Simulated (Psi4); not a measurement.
**One shape, several levels: triplet SiHCl**

Wanted: a comparison of 6 runs (UHF/cc-pVTZ, U-r2SCAN/cc-pVTZ, U-revPBE/cc-pVTZ, UB2PLYP/cc-pVTZ, UB3LYP/cc-pVTZ, UBLYP/cc-pVTZ) of triplet SiHCl. 

The calculation is run with Psi4 1.11.

5 further runs of the same task are left out: 3 that didn't finish, 2 set aside as unsound or not needed.

### Step 1. The molecule

SiHCl has 3 atoms, charge 0, and is taken as a triplet. SMILES of the parent species: `[SiH]Cl`. The shape is that of a PBE0-D4/def2-TZVP optimisation. That shape belongs to the parent species and isn't relaxed for this state.

Bond lengths: Si1–Cl2 2.077 Å, Si1–H3 1.529 Å. Angles: Cl2–Si1–H3 94.7°.

### Step 2. The energy at UHF/cc-pVTZ (run 1)

input.inp reads:

```
memory 2200 mb

molecule {
  0 3
  Si    -0.548300     0.570970    -0.233910
  Cl     1.275420     0.352820     0.736230
  H     -0.727130    -0.923790    -0.502320
  symmetry c1
  no_reorient
  no_com
}

set reference uhf
set puream true
set e_convergence 1e-09
set d_convergence 1e-08
set scf_type pk
set maxiter 100

e_tot, wfn = energy("hf/cc-pVTZ", return_wfn=True)
oeprop(wfn, "DIPOLE", "MULLIKEN_CHARGES", "QUADRUPOLE", title="HF")
```

Started as:

```sh
$ psi4 input.inp input.out -n 1
```

input.out:

```text
[...]
  Running in c1 symmetry.
[...]
  Nuclear repulsion =   68.835515998020284
[...]
  Multiplicity = 3
[...]
  Nalpha       = 17
  Nbeta        = 15
[...]
    Number of basis functions: 82
[...]
   @UHF iter   1:  -748.97272457914164   -4.47125e-01   2.22005e-03 DIIS/ADIIS
[...]
   @UHF iter  15:  -749.00313261286351   -7.61702e-12   7.88875e-09 DIIS
[...]
   @S^2 Observed:                2.008480458E+00
[...]
  @UHF Final Energy:  -749.00313261286351
   => Energetics <=
    Nuclear Repulsion Energy =             68.8355159980202842
    One-Electron Energy =               -1173.7750068423947596
    Two-Electron Energy =                 355.9363582315108374
    Total Energy =                       -749.0031326128635101
  UHF NO Occupations:
  HONO-2 :   15  A 1.9972784
  HONO-1 :   16  A 1.0000000
[...]
 Multipole Moments:
 ------------------------------------------------------------------------------------
     Multipole            Electronic (a.u.)      Nuclear  (a.u.)        Total (a.u.)
 ------------------------------------------------------------------------------------
 L = 1.  Multiply by 2.5417464519 to convert [e a0] to [Debye]
 Dipole X            :        -25.7143108           25.0933142           -0.6209966
 Dipole Y            :        -24.4945311           24.6944308            0.1998997
 Dipole Z            :        -16.8300197           16.5140332           -0.3159865
 Magnitude           :                                                    0.7248753
 L = 2.  Multiply by 1.3450342976 to convert [e a0^2] to [Debye ang]
 Quadrupole XX       :       -135.9308465          115.6718375          -20.2590090
 Quadrupole XY       :        -15.0173274           14.0654535           -0.9518739
[...]
```

Wall time 22 s (1 thread of Intel Xeon at 2.50GHz (Skylake/Cascade Lake), shared host); peak memory 0.48 GiB.

### Step 3. Energy and forces at U-r2SCAN/cc-pVTZ (run 2)

job.in reads:

```
memory 2.2 GB

molecule mol {
  0 3
  Si    -0.548300     0.570970    -0.233910
  Cl     1.275420     0.352820     0.736230
  H     -0.727130    -0.923790    -0.502320
  symmetry c1
}

set basis cc-pVTZ
set reference uks
set puream true
set e_convergence 1e-09
set d_convergence 1e-08
set scf_type pk
set dft_radial_points 99
set dft_spherical_points 590
set maxiter 100

energy_value, wavefunction = gradient('r2scan', return_wfn=True)
```

Started as:

```sh
$ psi4 job.in job.out -n 1
```

job.out:

```text
[...]
  Running in c1 symmetry.
[...]
  Nuclear repulsion =   68.835515998020284
[...]
  Multiplicity = 3
[...]
  Nalpha       = 17
  Nbeta        = 15
[...]
    Number of basis functions: 82
[...]
   @UKS iter   1:  -750.15429855410844   -1.75964e-01   3.89120e-03 ADIIS/DIIS
[...]
   @UKS iter  12:  -750.20171287060498   -8.41283e-12   6.44111e-09 DIIS
[...]
   @S^2 Observed:                2.006163694E+00
[...]
  @UKS Final Energy:  -750.20171287060498
   => Energetics <=
    Nuclear Repulsion Energy =             68.8355159980202842
    One-Electron Energy =               -1173.8900141790120415
    Two-Electron Energy =                 404.2855766234133625
    DFT Exchange-Correlation Energy =     -49.4327913130265983
    Empirical Dispersion Energy =           0.0000000000000000
    VV10 Nonlocal Energy =                  0.0000000000000000
    Total Energy =                       -750.2017128706049789
[...]
  -Total Gradient:
     Atom            X                  Y                   Z
    ------   -----------------  -----------------  -----------------
       1       -0.010924345761     0.022430263536    -0.000000000000
       2       -0.001846751531    -0.011134740237    -0.000000000000
       3        0.013402908986    -0.011530195233     0.000000000000
[...]
```

It took 2.1 min on 1 thread of Intel Xeon at 2.50GHz (Skylake/Cascade Lake), shared host; peak memory 1.4 GiB.

Run 3 isn't shown in full; the table further down has it.

### Step 4. The energy at UB2PLYP/cc-pVTZ (density fitting for correlation) (run 4)

job.dat reads:

```
memory 2200 MB

molecule mol {
  0 3
  Si    -0.548300     0.570970    -0.233910
  Cl     1.275420     0.352820     0.736230
  H     -0.727130    -0.923790    -0.502320
  symmetry c1
  no_reorient
  no_com
}

set globals {
  reference uks
  puream true
  e_convergence 1e-09
  d_convergence 1e-08
  scf_type pk
  dft_radial_points 99
  dft_spherical_points 590
  num_frozen_docc 10
  maxiter 100
}

E, wfn = energy("b2plyp/cc-pVTZ", return_wfn=True)
print_variables()
```

Started as:

```sh
$ psi4 job.dat job.out -n 1
```

job.out:

```text
[...]
  Running in c1 symmetry.
[...]
  Nuclear repulsion =   68.835515998020284
[...]
  Multiplicity = 3
[...]
  Nalpha       = 17
  Nbeta        = 15
[...]
    Number of basis functions: 82
[...]
   @UKS iter   1:  -749.88689376928266   -3.10952e-01   2.81877e-03 ADIIS/DIIS
[...]
   @UKS iter  13:  -749.91164160937285   -2.72848e-12   4.74034e-09 DIIS
[...]
   @S^2 Observed:                2.006877155E+00
[...]
  @UKS Final Energy:  -749.91164160937285
   => Energetics <=
    Nuclear Repulsion Energy =             68.8355159980202842
    One-Electron Energy =               -1173.9273908434220175
    Two-Electron Energy =                 378.7713333264827043
    DFT Exchange-Correlation Energy =     -23.5911000904538959
    Empirical Dispersion Energy =           0.0000000000000000
    VV10 Nonlocal Energy =                  0.0000000000000000
    Total Energy =                       -749.9116416093728503
[...]
 Multipole Moments:
 ------------------------------------------------------------------------------------
     Multipole            Electronic (a.u.)      Nuclear  (a.u.)        Total (a.u.)
 ------------------------------------------------------------------------------------
 L = 1.  Multiply by 2.5417464519 to convert [e a0] to [Debye]
 Dipole X            :        -25.6253484           25.0933142           -0.5320342
 Dipole Y            :        -24.5559689           24.6944308            0.1384619
 Dipole Z            :        -16.7885011           16.5140332           -0.2744679
 Magnitude           :                                                    0.6144630
[...]
```

It took 40 s on 1 thread of Intel Xeon at 2.50GHz (Skylake/Cascade Lake), shared host; peak memory 0.87 GiB.

Run 5 isn't shown in full; the table further down has it.

### Step 5. A single-point energy at UBLYP/cc-pVTZ (run 6)

job.py reads:

```python
import psi4

psi4.set_memory('2200 MB')
psi4.set_num_threads(1)
psi4.core.set_output_file('clhsi.out', False)

m = psi4.geometry("""
0 3
Si    -1.03613683     1.07897693    -0.44202584
Cl     2.41019449     0.66673317     1.39127306
H     -1.37407656    -1.74571010    -0.94924723
units bohr
symmetry c1
""")

psi4.set_options({
    'reference': 'uks',
    'puream': True,
    'e_convergence': 1e-09,
    'd_convergence': 1e-08,
    'scf_type': 'pk',
    'dft_radial_points': 99,
    'dft_spherical_points': 590,
    'maxiter': 100,
})

energy_value, wavefunction = psi4.energy('blyp/cc-pVTZ', molecule=m, return_wfn=True)
psi4.oeprop(wavefunction, 'QUADRUPOLE', 'MAYER_INDICES', 'LOWDIN_CHARGES')
print('E =', round(energy_value, 9))
```

Started as:

```sh
$ python job.py
```

clhsi.out:

```text
[...]
  Running in c1 symmetry.
[...]
  Nuclear repulsion =   68.835516131216565
[...]
  Multiplicity = 3
[...]
  Nalpha       = 17
  Nbeta        = 15
[...]
    Number of basis functions: 82
[...]
   @UKS iter   1:  -750.18309683872735   -1.29093e-01   4.56065e-03 DIIS/ADIIS
[...]
   @UKS iter  12:  -750.25031816921819   -7.04858e-12   9.57424e-09 DIIS
[...]
   @S^2 Observed:                2.002790592E+00
[...]
  @UKS Final Energy:  -750.25031816921819
   => Energetics <=
    Nuclear Repulsion Energy =             68.8355161312165649
    One-Electron Energy =               -1173.8319183249909656
    Two-Electron Energy =                 404.1911008522929478
    DFT Exchange-Correlation Energy =     -49.4450168277367084
    Empirical Dispersion Energy =           0.0000000000000000
    VV10 Nonlocal Energy =                  0.0000000000000000
    Total Energy =                       -750.2503181692181897
[...]
 Multipole Moments:
 ------------------------------------------------------------------------------------
     Multipole            Electronic (a.u.)      Nuclear  (a.u.)        Total (a.u.)
 ------------------------------------------------------------------------------------
 L = 1.  Multiply by 2.5417464519 to convert [e a0] to [Debye]
 Dipole X            :          1.7999661           -2.2079082           -0.4079421
 Dipole Y            :          1.2662709           -1.2013293            0.0649416
 Dipole Z            :          0.0000000           -0.0000000            0.0000000
 Magnitude           :                                                    0.4130789
 L = 2.  Multiply by 1.3450342976 to convert [e a0^2] to [Debye ang]
 Quadrupole XX       :       -142.8524583          124.0879599          -18.7644984
 Quadrupole XY       :          5.2458106           -5.5522893           -0.3064787
[...]
```

Standard output:

```text
E = -750.250318169
```

It took 28 s on 1 thread of Intel Xeon at 2.50GHz (Skylake/Cascade Lake), shared host; peak memory 0.87 GiB.

### Step 6. The series

```csv
run,level,task,integration grid,energy (Eh),dipole moment (D),HOMO energy (eV),⟨S²⟩,wall time
1,UHF/cc-pVTZ,energy,–,-749.003133,1.84,-8.39,2.008,22 s
2,U-r2SCAN/cc-pVTZ,gradient,99 radial × 590 angular,-750.201713,1.27,-4.82,2.006,2.1 min
3,U-revPBE/cc-pVTZ,energy,99 radial × 590 angular,-750.114990,1.09,-4.44,2.003,36 s
4,UB2PLYP/cc-pVTZ (density fitting for correlation),energy,99 radial × 590 angular,-750.001690,–,-6.44,2.007,40 s
5,UB3LYP/cc-pVTZ,energy,99 radial × 590 angular,-750.288717,1.28,-5.20,2.004,41 s
6,UBLYP/cc-pVTZ,energy,99 radial × 590 angular,-750.250318,1.05,-4.15,2.003,28 s
```

### Step 7. Results

| quantity | value |
| --- | --- |
| run 6: total energy | -750.25032 Eh |
| run 6: dipole moment | 1.05 D |
| run 6: HOMO energy (highest over α and β) | -4.15 eV |
| run 6: ⟨S²⟩ | 2.003 |

What this shows: Over runs 1, 2, 3, 5, 6 the dipole moment (its size) runs from 1.05 D (UBLYP/cc-pVTZ) to 1.84 D (UHF/cc-pVTZ). Totals of different functionals can't be ranked against each other. All runs together took 4.8 min, the longest 2.1 min.
